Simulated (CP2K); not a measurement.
# C4H6 (2-butyne): GFN1-xTB

Aim: the energy difference between two shapes of C4H6 (2-butyne) at GFN1-xTB, from 2 runs. 

The calculation is run with CP2K 2026.2.

2 further runs of the same task are left out: 2 set aside as unsound or not needed.

**1. The structure to begin with**

C4H6 has 10 atoms, charge 0, and is taken as a singlet. SMILES: `CC#CC`. Geometry: relaxed at PBE0-D4/def2-TZVP.

Bond lengths: C1–C2 1.451 Å, C2–C3 1.202 Å, C3–C4 1.451 Å, C1–H5 1.093 Å, C1–H6 1.093 Å, C1–H7 1.093 Å, C4–H8 1.093 Å, C4–H9 1.093 Å, C4–H10 1.093 Å. Some angles: C1–C2–C3 180.0°, C2–C3–C4 180.0°, C2–C1–H5 111.1°, C2–C1–H6 111.1°, C2–C1–H7 111.1°, C3–C4–H8 111.1°, C3–C4–H9 111.1°, C3–C4–H10 111.1°, H5–C1–H6 107.8°, H5–C1–H7 107.8°.

**2. The energy at GFN1-xTB**

job.inp reads:

```
&GLOBAL
    PROJECT job
    RUN_TYPE ENERGY
    PRINT_LEVEL MEDIUM
&END GLOBAL

&FORCE_EVAL
    METHOD Quickstep
    &DFT
        CHARGE 0
        MULTIPLICITY 1
        &QS
            METHOD XTB
            EPS_DEFAULT 1.0E-10
            &XTB
                GFN_TYPE 1
                CHECK_ATOMIC_CHARGES F
            &END XTB
        &END QS
        &POISSON
            PERIODIC NONE
            POISSON_SOLVER ANALYTIC
        &END POISSON
        &SCF
            SCF_GUESS ATOMIC
            EPS_SCF 1.0E-07
            MAX_SCF 30
            &OT ON
                MINIMIZER CG
                PRECONDITIONER FULL_ALL
            &END OT
            &OUTER_SCF
                EPS_SCF 1.0E-07
                MAX_SCF 5
            &END OUTER_SCF
        &END SCF
        &PRINT
            &MOMENTS
                PERIODIC F
                REFERENCE COM
                MAX_MOMENT 1
            &END MOMENTS
            &MO_CUBES
                NLUMO 5
                NHOMO -1
                WRITE_CUBE F
            &END MO_CUBES
            &HIRSHFELD OFF
            &END HIRSHFELD
        &END PRINT
    &END DFT
    &SUBSYS
        &CELL
            ABC [angstrom] 15.8 16.1 16.4
            PERIODIC NONE
        &END CELL
        &COORD
            C     -0.988400     1.211300    -1.318100
            C     -0.283900     0.351000    -0.385600
            C      0.299800    -0.361500     0.386500
            C      1.005100    -1.221500     1.318700
            H     -1.555600     0.623200    -2.044200
            H     -1.691300     1.865400    -0.795800
            H     -0.291300     1.844700    -1.872600
            H      2.083000    -1.195200     1.139600
            H      0.830200    -0.909200     2.351500
            H      0.675500    -2.259300     1.223000
        &END COORD
        &TOPOLOGY
            &CENTER_COORDINATES
            &END CENTER_COORDINATES
        &END TOPOLOGY
    &END SUBSYS
&END FORCE_EVAL
```

On the command line:

```bash
$ OMP_NUM_THREADS=1 cp2k.psmp -i job.inp -o job.out
```

What it wrote:

```text
CP2K| version string:                                       CP2K version 2026.2
[...]
 GLOBAL| Method name                                                        CP2K
[...]
 GLOBAL| Run type                                                         ENERGY
[...]
                             - Atoms:                                         10
[...]
                             - Spherical basis functions:                     28
[...]
 Number of electrons:                                                         22
[...]
     1 OT CG       0.15E+00    0.0     0.01045914       -11.6298556409 -1.16E+01
[...]
     7 OT CG       0.12E+00    0.0     0.00000001       -11.6319549381 -4.95E-12
  *** SCF run converged in     7 steps ***
[...]
 TB_DIPOLE| Moment [Debye]          0.00041426       0.00018224      -0.00018206
 TB_DIPOLE| Derivative [a.u.]       0.00000000       0.00000000       0.00000000
[...]
 ENERGY| Total FORCE_EVAL ( QS ) energy [hartree]            -11.631954938134136
[...]
```

It took 0.62 s on 1 thread of Arm Neoverse N1, shared host; peak memory 0.15 GiB.

**3. The distorted shape**

calc.inp reads:

```
&FORCE_EVAL
  METHOD QS
  &DFT
    &QS
      METHOD XTB
      EPS_DEFAULT 1.0E-10
      &XTB
        GFN_TYPE 1
        CHECK_ATOMIC_CHARGES F
      &END
    &END
    ! cluster boundary conditions
    &POISSON
      PERIODIC NONE
      POISSON_SOLVER ANALYTIC
    &END
    &SCF
      SCF_GUESS ATOMIC
      EPS_SCF 1.0E-07
      MAX_SCF 30
      &OT
        MINIMIZER CG
        PRECONDITIONER FULL_ALL
      &END
      &OUTER_SCF
        EPS_SCF 1.0E-07
        MAX_SCF 5
      &END
    &END
    &PRINT
      &MOMENTS
        PERIODIC F
        REFERENCE COM
        MAX_MOMENT 1
      &END
      &MO_CUBES
        NLUMO 5
        NHOMO -1
        WRITE_CUBE F
      &END
      &HIRSHFELD OFF
      &END
    &END
  &END
  ! atoms, cell and kinds
  &SUBSYS
    &CELL
      ABC 15.8 16.1 16.5
      PERIODIC NONE
    &END
    &COORD
      C     -1.071239     1.177645    -1.288778
      C     -0.282409     0.363060    -0.404329
      C      0.245596    -0.305736     0.464756
      C      0.947102    -1.138664     1.255151
      H     -1.629143     0.662787    -2.107832
      H     -1.670421     1.846396    -0.819099
      H     -0.277407     1.808675    -1.939550
      H      2.113755    -1.240866     1.077973
      H      0.812142    -0.887484     2.387332
      H      0.704264    -2.253786     1.215369
    &END
    &TOPOLOGY
      &CENTER_COORDINATES
      &END
    &END
  &END
&END

&GLOBAL
  PROJECT_NAME calc
  RUN_TYPE ENERGY
  PRINT_LEVEL MEDIUM
&END
```

On the command line:

```bash
$ OMP_NUM_THREADS=1 cp2k.psmp -i calc.inp -o calc.out
```

What it wrote:

```text
CP2K| version string:                                       CP2K version 2026.2
[...]
 GLOBAL| Method name                                                        CP2K
[...]
 GLOBAL| Run type                                                         ENERGY
[...]
                             - Atoms:                                         10
[...]
                             - Spherical basis functions:                     28
[...]
 Number of electrons:                                                         22
[...]
     1 OT CG       0.15E+00    0.0     0.01090542       -11.5961951252 -1.16E+01
[...]
     9 OT CG       0.18E+00    0.0     0.00000004       -11.5983416451 -6.61E-13
  *** SCF run converged in     9 steps ***
[...]
 TB_DIPOLE| Moment [Debye]         -0.03115284      -0.05139807       0.01373770
 TB_DIPOLE| Derivative [a.u.]       0.00000000       0.00000000       0.00000000
[...]
 ENERGY| Total FORCE_EVAL ( QS ) energy [hartree]            -11.598341645068976
[...]
```

Run time: 0.65 s. Hardware: 1 thread of Arm Neoverse N1, shared host; peak memory 0.15 GiB.

**4. Results**

Level: GFN1-xTB.

| quantity | value |
| --- | --- |
| first shape: total energy | -11.63195 Eh |
| first shape: dipole moment (from atomic charges alone) | 0.00 D |
| first shape: HOMO energy | -11.60 eV |
| first shape: dispersion energy | -6.15 kJ/mol |
| distorted shape: total energy | -11.59834 Eh |
| distorted shape: dipole moment (from atomic charges alone) | 0.06 D |
| distorted shape: HOMO energy | -11.37 eV |
| distorted shape: dispersion energy | -6.17 kJ/mol |
| energy change with the atoms displaced | 0.915 eV |

With the atoms displaced the energy rises by 0.91 eV (88.3 kJ/mol). The first shape isn't relaxed at this level, so the change isn't measured from a minimum. The dipole (distorted shape) comes from point charges on the atoms alone, without atomic dipoles, so it is partial.
